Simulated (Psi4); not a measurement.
**MP3/6-311+G(d,p) run of C3O2 (carbon suboxide)**

What is the energy change on altering one bond length of C3O2 (carbon suboxide) at MP3/6-311+G**? 

The calculation is run with Psi4 1.11.

1 further run of the same task is left out (set aside as unsound or not needed).

### 1 The structure to begin with

The species is C3O2 (5 atoms), meant as a singlet with charge 0. SMILES: `O=C=C=C=O`. The shape is that of a PBE0-D4/def2-TZVP optimisation.

Bond lengths: O1–C2 1.155 Å, C2–C3 1.272 Å, C3–C4 1.272 Å, C4–O5 1.155 Å. Angles: O1–C2–C3 180.0°, C2–C3–C4 179.9°, C3–C4–O5 180.0°.

### 2 The energy at MP3/6-311+G(d,p)

The input, c3o2.json:

```json
{
  "schema_name": "qcschema_input",
  "schema_version": 1,
  "molecule": {
    "schema_name": "qcschema_molecule",
    "schema_version": 2,
    "symbols": ["O", "C", "C", "C", "O"],
    "geometry": [0.58468126, -3.90568595, 2.36763786, 0.31426145, -2.05980148, 1.23323527, 0.01625164, -0.02796795, -0.01530678, -0.27703385, 2.00405456, -1.26460472, -0.54405215, 3.85031698, -2.39938526],
    "molecular_charge": 0,
    "molecular_multiplicity": 1,
    "fix_symmetry": "c1",
    "fix_com": true,
    "fix_orientation": true
  },
  "driver": "energy",
  "model": {
    "method": "mp3",
    "basis": "6-311+G**"
  },
  "keywords": {
    "reference": "rhf",
    "puream": true,
    "e_convergence": 1e-09,
    "d_convergence": 1e-08,
    "scf_type": "pk",
    "num_frozen_docc": 5,
    "mp_type": "conv"
  }
}
```

Started as:

```
psi4 --qcschema c3o2.json -n 1 --memory 1600MB
```

stdout:

```text
Psi4 1.11 release

   => Loading Basis Set <=

    Name: 6-311+G**
    Role: ORBITAL
    Keyword: BASIS

         ---------------------------------------------------------
                                   SCF
                              RHF Reference
                        1 Threads,   1525 MiB Core
         ---------------------------------------------------------

  ==> Geometry <==

    Molecular point group: c1
    Full point group: C1

    Geometry (in Bohr), charge = 0, multiplicity = 1:

       Center              X                  Y                   Z               Mass
    ------------   -----------------  -----------------  -----------------  -----------------
         O            0.584681260000    -3.905685950000     2.367637860000    15.994914619570
         C            0.314261450000    -2.059801480000     1.233235270000    12.000000000000
         C            0.016251640000    -0.027967950000    -0.015306780000    12.000000000000
         C           -0.277033850000     2.004054560000    -1.264604720000    12.000000000000
         O           -0.544052150000     3.850316980000    -2.399385260000    15.994914619570

  Running in c1 symmetry.

  Rotational constants: A =    827.39240  B =      0.07417  C =      0.07416 [cm^-1]
  Rotational constants: A = 24804600.13896  B =   2223.51055  C =   2223.31180 [MHz]
  Nuclear repulsion =  123.055122933998661

  Charge       = 0
  Multiplicity = 1
  Electrons    = 34
  Nalpha       = 17
  Nbeta        = 17

  ==> Algorithm <==

  SCF Algorithm Type is PK.
  DIIS enabled.
  MOM disabled.
  Fractional occupation disabled.
  Guess Type is SAD.
  Energy threshold   = 1.00e-09
  Density threshold  = 1.00e-08
  Integral threshold = 1.00e-12

  ==> Primary Basis <==

  Basis Set: 6-311+G**
    Blend: 6-311+G**
    Number of shells: 50
    Number of basis functions: 110
    Number of Cartesian functions: 115
    Spherical Harmonics?: true
    Max angular momentum: 2

  ==> Integral Setup <==

  Using in-core PK algorithm.
   Calculation information:
      Number of atoms:                   5
      Number of AO shells:              50
      Number of primitives:             95
      Number of atomic orbitals:       115
      Number of basis functions:       110

      Integral cutoff                 1.00e-12
      Number of threads:                 1

  Performing in-core PK
  Using 37277130 doubles for integral storage.
  We computed 696792 shell quartets total.
  Whereas there are 813450 unique shell quartets.

  ==> DiskJK: Disk-Based J/K Matrices <==

    J tasked:                  Yes
    K tasked:                  Yes
    wK tasked:                  No
    Memory [MiB]:             1144
    Schwarz Cutoff:          1E-12

  Minimum eigenvalue in the overlap matrix is 2.1050400431E-06.
  Reciprocal condition number of the overlap matrix is 2.8960641214E-07.
    Using symmetric orthogonalization.

  ==> Pre-Iterations <==

  SCF Guess: Superposition of Atomic Densities via on-the-fly atomic UHF (no occupation information).

   -------------------------
    Irrep   Nso     Nmo
   -------------------------
     A        110     110
   -------------------------
    Total     110     110
   -------------------------

  ==> Iterations <==

                        Total Energy        Delta E     RMS |[F,P]|

   @RHF iter SAD:  -262.18677242884456   -2.62187e+02   0.00000e+00
   @RHF iter   1:  -263.26706243166677   -1.08029e+00   4.35149e-03 ADIIS/DIIS
   @RHF iter   2:  -263.31932749152355   -5.22651e-02   2.72395e-03 ADIIS/DIIS
   @RHF iter   3:  -263.34851272073104   -2.91852e-02   5.64080e-04 ADIIS/DIIS
   @RHF iter   4:  -263.35004937766348   -1.53666e-03   1.53071e-04 ADIIS/DIIS
   @RHF iter   5:  -263.35021008600575   -1.60708e-04   2.39768e-05 DIIS
   @RHF iter   6:  -263.35021553180758   -5.44580e-06   7.31818e-06 DIIS
   @RHF iter   7:  -263.35021594073987   -4.08932e-07   1.16509e-06 DIIS
   @RHF iter   8:  -263.35021595547153   -1.47317e-08   3.21198e-07 DIIS
   @RHF iter   9:  -263.35021595661846   -1.14693e-09   6.77215e-08 DIIS
   @RHF iter  10:  -263.35021595666086   -4.24052e-11   1.37632e-08 DIIS
   @RHF iter  11:  -263.35021595666205   -1.19371e-12   6.94079e-09 DIIS
  Energy and wave function converged.

  ==> Post-Iterations <==

    Orbital Energies [Eh]
    ---------------------

    Doubly Occupied:

       1A    -20.656193     2A    -20.656171     3A    -11.433904
       4A    -11.433884     5A    -11.258407     6A     -1.508831
       7A     -1.507682     8A     -1.119074     9A     -0.948118
      10A     -0.766459    11A     -0.755517    12A     -0.676811
      13A     -0.676811    14A     -0.645396    15A     -0.645396
      16A     -0.410960    17A     -0.410960

    Virtual:

      18A      0.055487    19A      0.068529    20A      0.068529
      21A      0.077521    22A      0.090078    23A      0.090078
      24A      0.107249    25A      0.138132    26A      0.138162
      27A      0.140396    28A      0.192081    29A      0.192082
      30A      0.242341    31A      0.282223    32A      0.286513
      33A      0.343527    34A      0.346770    35A      0.346770
      36A      0.371402    37A      0.371403    38A      0.372141
      39A      0.381937    40A      0.381937    41A      0.395943
      42A      0.413722    43A      0.600581    44A      0.713583
      45A      0.713592    46A      0.718539    47A      0.718540
      48A      0.723136    49A      0.834070    50A      0.873617
      51A      0.873624    52A      0.877439    53A      1.086574
      54A      1.186870    55A      1.227798    56A      1.230202
      57A      1.266836    58A      1.266836    59A      1.318387
      60A      1.318393    61A      1.360156    62A      1.360156
      63A      1.378461    64A      1.390331    65A      1.411107
      66A      1.411155    67A      1.451732    68A      1.451732
      69A      1.586383    70A      1.816884    71A      1.816884
      72A      1.903063    73A      1.903064    74A      2.162972
      75A      2.234463    76A      2.548167    77A      2.548169
      78A      2.675618    79A      3.011811    80A      3.011811
      81A      3.070822    82A      3.164749    83A      3.164749
      84A      3.174613    85A      3.174613    86A      3.208644
      87A      3.208653    88A      3.282439    89A      3.282440
      90A      3.350686    91A      3.578228    92A      3.836512
      93A      3.850352    94A      3.850355    95A      4.037277
      96A      4.037279    97A      4.171058    98A      4.215448
      99A      4.378971   100A      5.578283   101A      5.578283
     102A      5.591111   103A      5.591116   104A      6.197886
     105A      6.346257   106A     24.640907   107A     25.544285
     108A     26.597078   109A     51.740777   110A     51.782713

    Final Occupation by Irrep:
              A
    DOCC [    17 ]
    NA   [    17 ]
    NB   [    17 ]

  @RHF Final Energy:  -263.35021595666205

   => Energetics <=

    Nuclear Repulsion Energy =            123.0551229339986605
    One-Electron Energy =                -601.7895279314985828
    Two-Electron Energy =                 215.3841890408378958
    Total Energy =                       -263.3502159566620549

Computation Completed

Properties will be evaluated at   0.000000,   0.000000,   0.000000 [a0]

Properties computed using the SCF density matrix

 Multipole Moments:

 ------------------------------------------------------------------------------------
     Multipole            Electronic (a.u.)      Nuclear  (a.u.)        Total (a.u.)
 ------------------------------------------------------------------------------------

 L = 1.  Multiply by 2.5417464519 to convert [e a0] to [Debye]
 Dipole X            :         -0.6454752            0.6459083            0.0004331
 Dipole Y            :          0.9449311           -0.9452410           -0.0003098
 Dipole Z            :          0.5340615           -0.5340366            0.0000249
 Magnitude           :                                                    0.0005331

 ------------------------------------------------------------------------------------

	total time  =          2 seconds =       0.03 minutes
 MINTS: Wrapper to libmints.

   Calculation information:
      Number of threads:                 1
      Number of atoms:                   5
      Number of AO shells:              50
      Number of SO shells:              50
      Number of primitives:             95
      Number of atomic orbitals:       115
      Number of basis functions:       110

      Number of irreps:                  1
      Integral cutoff                 1.00e-12
      Number of functions per irrep: [ 110 ]

 OEINTS: Overlap, kinetic, potential, dipole, and quadrupole integrals
         stored in file 35.

      Computing two-electron integrals...done
      Computed 15811539 non-zero two-electron integrals.
        Stored in file 33.

  Module OCC Options:
  ----------------------------------------------------------------------------
  ACTIVE                        => (empty)
  BASIS_RELATIVISTIC            => (empty)
  BENCH                         => (empty)
  CACHELEVEL                    => (empty)
  CCL_ENERGY                    => (empty)
  CC_MAXITER                    => (empty)
  CC_TYPE                       => (empty)
  CEPA_OS_SCALE                 => (empty)
  CEPA_SOS_SCALE                => (empty)
  CEPA_SS_SCALE                 => (empty)
  CEPA_TYPE                     => (empty)
  CI_TYPE                       => (empty)
  CUBEPROP_BASIS_FUNCTIONS      => (empty)
  CUBEPROP_FILEPATH             => (empty)
  CUBEPROP_ISOCONTOUR_THRESHOLD => (empty)
  CUBEPROP_ORBITALS             => (empty)
  CUBEPROP_TASKS                => (empty)
  CUBIC_BASIS_TOLERANCE         => (empty)
  CUBIC_BLOCK_MAX_POINTS        => (empty)
  CUBIC_GRID_OVERAGE            => (empty)
  CUBIC_GRID_SPACING            => (empty)
  CUTOFF                        => (empty)
  DDX                           => (empty)
  DEBUG                         => (empty)
  DERTYPE                       => (empty)
  DF_BASIS_CC                   => (empty)
  DIE_IF_NOT_CONVERGED          => (empty)
  DIIS_MAX_VECS                 => (empty)
  DIIS_MIN_VECS                 => (empty)
  DKH_ORDER                     => (empty)
  DOCC                          => (empty)
  DO_DIIS                       => (empty)
  DO_LEVEL_SHIFT                => (empty)
  DO_SCS                        => (empty)
  DO_SOS                        => (empty)
  E3_SCALE                      => (empty)
  EA_POLES                      => (empty)
  EKT_EA                        => (empty)
  EKT_IP                        => (empty)
  EP_EA_POLES                   => (empty)
  EP_IP_POLES                   => (empty)
  EP_MAXITER                    => (empty)
  EXTERNAL_POTENTIAL_SYMMETRY   => (empty)
  E_CONVERGENCE                 => 1e-09           !
  FREEZE_CORE                   => (empty)
  FREEZE_CORE_POLICY            => (empty)
  FROZEN_DOCC                   => (empty)
  FROZEN_UOCC                   => (empty)
  INTEGRAL_PACKAGE              => (empty)
  IP_POLES                      => (empty)
  LEVEL_SHIFT                   => (empty)
  LITERAL_CFOUR                 => (empty)
  LS_THC_BASIS_TOLERANCE        => (empty)
  LS_THC_DF                     => (empty)
  LS_THC_PRUNING_SCHEME         => (empty)
  LS_THC_RADIAL_POINTS          => (empty)
  LS_THC_SPHERICAL_POINTS       => (empty)
  LS_THC_S_EPSILON              => (empty)
  LS_THC_WEIGHTS_TOLERANCE      => (empty)
  MAT_NUM_COLUMN_PRINT          => (empty)
  MAX_MOGRAD_CONVERGENCE        => (empty)
  MAX_RADIAL_MOMENT             => (empty)
  MBIS_D_CONVERGENCE            => (empty)
  MBIS_MAXITER                  => (empty)
  MBIS_PRUNING_SCHEME           => (empty)
  MBIS_RADIAL_POINTS            => (empty)
  MBIS_SPHERICAL_POINTS         => (empty)
  MOGRAD_DAMPING                => (empty)
  MOLDEN_WITH_VIRTUAL           => (empty)
  MO_MAXITER                    => (empty)
  MO_READ                       => (empty)
  MO_STEP_MAX                   => (empty)
  MO_WRITE                      => (empty)
  MP2_OS_SCALE                  => (empty)
  MP2_SOS_SCALE                 => (empty)
  MP2_SOS_SCALE2                => (empty)
  MP2_SS_SCALE                  => (empty)
  MP2_TYPE                      => (empty)
  MP_TYPE                       => CONV            !
  NAT_ORBS                      => (empty)
  NUM_FROZEN_DOCC               => 5               !
  NUM_FROZEN_UOCC               => (empty)
  NUM_GPUS                      => (empty)
  OCC_ORBS_PRINT                => (empty)
  OEPROP                        => (empty)
  OPT_METHOD                    => (empty)
  ORBITAL_OPTIMIZER_PACKAGE     => (empty)
  ORB_OPT                       => FALSE           !
  ORB_RESP_SOLVER               => (empty)
  ORTH_TYPE                     => (empty)
  OS_SCALE                      => (empty)
  PARENT_SYMMETRY               => (empty)
  PCG_BETA_TYPE                 => (empty)
  PCG_CONVERGENCE               => (empty)
  PCG_MAXITER                   => (empty)
  PCM                           => (empty)
  PE                            => (empty)
  PRINT                         => (empty)
  PRINT_NOONS                   => (empty)
  PROPERTIES                    => (empty)
  PROPERTIES_ORIGIN             => (empty)
  PUREAM                        => TRUE            !
  QC_MODULE                     => (empty)
  RAS1                          => (empty)
  RAS2                          => (empty)
  RAS3                          => (empty)
  RAS4                          => (empty)
  RELATIVISTIC                  => (empty)
  RELAXED                       => (empty)
  REMP_A                        => (empty)
  RESTRICTED_DOCC               => (empty)
  RESTRICTED_UOCC               => (empty)
  RMS_MOGRAD_CONVERGENCE        => (empty)
  R_CONVERGENCE                 => (empty)
  SCF_TYPE                      => PK              !
  SCREENING                     => (empty)
  SCS_TYPE                      => (empty)
  SOCC                          => (empty)
  SOS_TYPE                      => (empty)
  SPIN_SCALE_TYPE               => NONE            !
  SS_SCALE                      => (empty)
  SYMMETRIZE                    => (empty)
  TPDM_ABCD_TYPE                => (empty)
  WFN                           => (empty)
  WFN_TYPE                      => OMP3            !
  WRITER_FILE_LABEL             => (empty)
  ZORA_BASIS_TOLERANCE          => (empty)
  ZORA_NR_DEBUG                 => (empty)
  ZORA_PRUNING_SCHEME           => (empty)
  ZORA_RADIAL_POINTS            => (empty)
  ZORA_SPHERICAL_POINTS         => (empty)

 ==============================================================================
 ==============================================================================
 ==============================================================================

                             MP3

 ==============================================================================
 ==============================================================================
 ==============================================================================

	MO spaces per irreps...

	IRREP   FC    OCC   VIR  FV
	==============================
	   A     5    12    93    0
	==============================

	Computing MP2 energy using SCF MOs (Canonical MP2)...
	==============================================================================
	Nuclear Repulsion Energy (a.u.)    :   123.05512293399866
	SCF Energy (a.u.)                  :  -263.35021595666205
	REF Energy (a.u.)                  :  -263.35021595666205
	Alpha-Alpha Contribution (a.u.)    :    -0.11028830303123
	Alpha-Beta Contribution (a.u.)     :    -0.56028353900868
	Beta-Beta Contribution (a.u.)      :    -0.11028830303123
	Scaled_SS Correlation Energy (a.u.):    -0.07352553535415
	Scaled_OS Correlation Energy (a.u.):    -0.67234024681042
	SCS-MP2 Total Energy (a.u.)        :  -264.09608173882663
	SOS-MP2 Total Energy (a.u.)        :  -264.07858455737335
	SCSN-MP2 Total Energy (a.u.)       :  -263.73843078333198
	SCS-MP2-VDW Total Energy (a.u.)    :  -264.17766718962440
	SOS-PI-MP2 Total Energy (a.u.)     :  -264.13461291127419
	MP2 Correlation Energy (a.u.)      :    -0.78086014507114
	MP2 Total Energy (a.u.)            :  -264.13107610173319
	==============================================================================

	Computing MP3 energy using SCF MOs (Canonical MP3)...
	==============================================================================
	Nuclear Repulsion Energy (a.u.)    :   123.05512293399866
	SCF Energy (a.u.)                  :  -263.35021595666205
	REF Energy (a.u.)                  :  -263.35021595666205
	Alpha-Alpha Contribution (a.u.)    :    -0.09437997551393
	Alpha-Beta Contribution (a.u.)     :    -0.56230189734078
	Beta-Beta Contribution (a.u.)      :    -0.09437997551393
	MP2.5 Correlation Energy (a.u.)    :    -0.76596099671988
	MP2.5 Total Energy (a.u.)          :  -264.11617695338191
	SCS-MP3 Total Energy (a.u.)        :  -264.08863216465102
	3rd Order Energy (a.u.)            :     0.02979829670250
	MP3 Correlation Energy (a.u.)      :    -0.75106184836865
	MP3 Total Energy (a.u.)            :  -264.10127780503069
	==============================================================================

	total time  =          7 seconds =       0.12 minutes

    Psi4 run time: 0:00:11.10
```

The result, in JSON:

```text
{
 "driver": "energy",
 "model": {
  "method": "mp3",
  "basis": "6-311+G**"
 },
 "success": true,
 "return_result": -264.1012778050307,
 "properties": {
  "calcinfo_nbasis": 110,
  "calcinfo_nmo": 110,
  "calcinfo_nalpha": 17,
  "calcinfo_nbeta": 17,
  "calcinfo_natom": 5,
  "nuclear_repulsion_energy": 123.05512293399866,
  "return_energy": -264.1012778050307,
  "scf_one_electron_energy": -601.7895279314986,
  "scf_two_electron_energy": 215.3841890408379,
  "scf_dipole_moment": [0.000433084891731883, -0.0003098336768556642, 2.492670921450113e-05],
  "scf_total_energy": -263.35021595666205,
  "scf_iterations": 11,
  "mp2_same_spin_correlation_energy": -0.22057660606245796,
  "mp2_opposite_spin_correlation_energy": -0.5602835390086822,
  "mp2_singles_energy": 0.0,
  "mp2_doubles_energy": -0.7808601450711401,
  "mp2_correlation_energy": -0.7808601450711308,
  "mp2_total_energy": -264.1310761017332
 }
}
```

Run time: 12 s. Hardware: 1 thread of Intel Xeon 6975P-C (Granite Rapids), shared host; peak memory 1.3 GiB.

(Part 1 of 2 ends here.)
